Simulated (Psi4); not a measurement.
# r2SCAN/jun-cc-pVDZ (sweep point 2) run of N2 (nitrogen)

What is the vertical ionisation energy of N2 (nitrogen) at r2SCAN/jun-cc-pVDZ (sweep point 2)? 

The calculation is run with Psi4 1.11.

**1. The molecule**

N2 has 2 atoms, charge 0, and is taken as a singlet. As SMILES, `N#N`. The shape is that of a PBE0-D4/def2-TZVP optimisation.

Bond lengths: N1–N2 1.090 Å.

**2. The energy at r2SCAN/jun-cc-pVDZ (sweep point 2)**

job.inp

```
memory 1.6 GB

molecule {
  N      0.465500    -0.150300     0.239800
  N     -0.465500     0.150300    -0.239800
  symmetry c1
}

set basis jun-cc-pVDZ
set puream true
set scf_type pk
set dft_radial_points 99
set dft_spherical_points 590

result, w = energy('r2scan', return_wfn=True)
print_variables()
```

The run is started by

```sh
psi4 -n 1 job.inp job.out
```

job.out:

```text
[...]
  Running in c1 symmetry.
[...]
  Nuclear repulsion =   23.798341769446306
[...]
  Multiplicity = 1
[...]
  Nalpha       = 7
  Nbeta        = 7
[...]
    Number of basis functions: 36
[...]
   @RKS iter   1:  -109.42402555948964   -4.18858e-01   9.19404e-03 ADIIS/DIIS
[...]
   @RKS iter   6:  -109.48138495935943   -3.10304e-09   6.69784e-08 DIIS
[...]
    Orbital Energies [Eh]
    ---------------------
    Doubly Occupied:
       1A    -14.282810     2A    -14.281366     3A     -1.102079
       4A     -0.524335     5A     -0.445042     6A     -0.445042
       7A     -0.394706
[...]
  @RKS Final Energy:  -109.48138495935943
   => Energetics <=
    Nuclear Repulsion Energy =             23.7983417694463064
    One-Electron Energy =                -194.7305888713420359
    Two-Electron Energy =                  75.0898779825318741
    DFT Exchange-Correlation Energy =     -13.6390158399955705
    Empirical Dispersion Energy =           0.0000000000000000
    VV10 Nonlocal Energy =                  0.0000000000000000
    Total Energy =                       -109.4813849593594313
[...]
 Multipole Moments:
 ------------------------------------------------------------------------------------
     Multipole            Electronic (a.u.)      Nuclear  (a.u.)        Total (a.u.)
 ------------------------------------------------------------------------------------
 L = 1.  Multiply by 2.5417464519 to convert [e a0] to [Debye]
 Dipole X            :          0.0000000            0.0000000            0.0000000
 Dipole Y            :          0.0000000            0.0000000            0.0000000
 Dipole Z            :          0.0000000            0.0000000            0.0000000
 Magnitude           :                                                    0.0000000
[...]
```

Run time: 3.9 s. Hardware: 1 thread of AMD EPYC 9R45 (Zen 5), shared host; peak memory 0.52 GiB.

**3. The doublet cation at the same level**

job.dat

```
memory 1.6 GB

molecule {
  1 2
  N      0.465500    -0.150300     0.239800
  N     -0.465500     0.150300    -0.239800
  units angstrom
  symmetry c1
}

set globals {
  basis jun-cc-pVDZ
  reference uks
  puream true
  scf_type pk
  dft_radial_points 99
  dft_spherical_points 590
  maxiter 150
}

e, wfn = energy('r2scan', return_wfn=True)
print_variables()
```

The run is started by

```sh
psi4 job.dat job.out -n 1
```

job.out:

```text
[...]
  Running in c1 symmetry.
[...]
  Nuclear repulsion =   23.798341769446306
[...]
  Multiplicity = 2
[...]
  Nalpha       = 7
  Nbeta        = 6
[...]
    Number of basis functions: 36
[...]
   @UKS iter   1:  -108.89618555370177    1.08982e-01   3.99478e-03 DIIS/ADIIS
[...]
   @UKS iter   6:  -108.90713518568765   -1.63518e-08   4.83446e-07 DIIS
[...]
   @S^2 Observed:                7.538393259E-01
[...]
    Orbital Energies [Eh]
    ---------------------
    Alpha Occupied:
       1A    -14.771796     2A    -14.770339     3A     -1.545097
       4A     -0.981411     5A     -0.866570     6A     -0.859816
       7A     -0.859816
    Alpha Virtual:
       8A     -0.475178     9A     -0.475178    10A     -0.134113
      11A     -0.090808    12A     -0.090808    13A     -0.088158
      14A     -0.035034    15A     -0.001357    16A     -0.001357
      17A      0.100528    18A      0.156378    19A      0.420323
      20A      0.487389    21A      0.487389    22A      0.590834
      23A      0.590834    24A      0.635951    25A      0.734988
[...]
  @UKS Final Energy:  -108.90713518568765
   => Energetics <=
    Nuclear Repulsion Energy =             23.7983417694463064
    One-Electron Energy =                -188.5163454049423990
    Two-Electron Energy =                  69.0419606899195486
    DFT Exchange-Correlation Energy =     -13.2310922401110922
    Empirical Dispersion Energy =           0.0000000000000000
    VV10 Nonlocal Energy =                  0.0000000000000000
    Total Energy =                       -108.9071351856876504
[...]
 Multipole Moments:
 ------------------------------------------------------------------------------------
     Multipole            Electronic (a.u.)      Nuclear  (a.u.)        Total (a.u.)
 ------------------------------------------------------------------------------------
 L = 1.  Multiply by 2.5417464519 to convert [e a0] to [Debye]
 Dipole X            :         -0.0000000            0.0000000           -0.0000000
 Dipole Y            :         -0.0000000            0.0000000           -0.0000000
 Dipole Z            :         -0.0000000            0.0000000           -0.0000000
 Magnitude           :                                                    0.0000000
[...]
```

Run time: 4.8 s. Hardware: 1 thread of AMD EPYC 9R45 (Zen 5), shared host; peak memory 0.52 GiB.

**4. What came out**

Level: r2SCAN/jun-cc-pVDZ (sweep point 2).

| quantity | value |
| --- | --- |
| singlet N2: total energy | -109.48138 Eh |
| singlet N2: dipole moment | 0.00 D |
| singlet N2: HOMO energy | -10.74 eV |
| singlet N2: LUMO energy | -1.60 eV |
| singlet N2: HOMO–LUMO gap | 9.14 eV |
| doublet cation: total energy | -108.90714 Eh |
| doublet cation: HOMO energy (highest over α and β) | -23.02 eV |
| doublet cation: LUMO energy (lowest over α and β) | -20.48 eV |
| doublet cation: ⟨S²⟩ | 0.754 |
| vertical ionisation energy (to the doublet cation) | 15.626 eV |

**Reading.** The vertical ionisation energy comes to 15.63 eV (360 kcal/mol). The negative HOMO energy of the first species, 10.74 eV, lies 4.89 eV below that difference.
